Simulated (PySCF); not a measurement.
Metal–ligand bonds in Cd(NH2)1–Y. Gas-phase values, no solvent. One relaxed conformer stands for each flexible species; it need not be the lowest. Multiplicities are imposed; where one is given, others were not computed. Strings in code marks are SMILES.

Quantity: electronic energy of homolysis of the metal–ligand bond (relaxed doublet parts, no counterpoise, zero-point or spin–orbit term), in kcal/mol.

Level 1: B3LYP-D3(BJ)/def2-TZVP // PBE-D3(BJ)/def2-SVP (PySCF)
Level 2: PBE-D3(BJ)/def2-TZVP // PBE-D3(BJ)/def2-SVP (PySCF)
Level 3: TPSSh-D3(BJ)/def2-TZVP // PBE-D3(BJ)/def2-SVP (PySCF)

```csv
species,level 1,level 2,level 3
OCH3: [Cd(NH2)(OCH3)],62.3,(withheld),(withheld)
CH3: [Cd(NH2)(CH3)],59.8,64.0,61.1
N(CH3)2: [Cd(NH2)(N(CH3)2)],47.3,(withheld),49.3
SH: [Cd(NH2)(SH)],70.5,74.8,74.1
NH2: [Cd(NH2)2],(withheld),69.6,66.1
F: [Cd(NH2)(F)],102.9,109.6,104.9
OH: [Cd(NH2)(OH)],(withheld),84.1,(withheld)
Cl: [Cd(NH2)(Cl)],88.9,93.0,93.0
```

Task: What belongs in the gaps?

Result: 
- OCH3: [Cd(NH2)(OCH3)], level 2: 65.4
- OCH3: [Cd(NH2)(OCH3)], level 3: 64.7
- N(CH3)2: [Cd(NH2)(N(CH3)2)], level 2: 50.5
- NH2: [Cd(NH2)2], level 1: 64.7
- OH: [Cd(NH2)(OH)], level 1: 77.9
- OH: [Cd(NH2)(OH)], level 3: 79.9
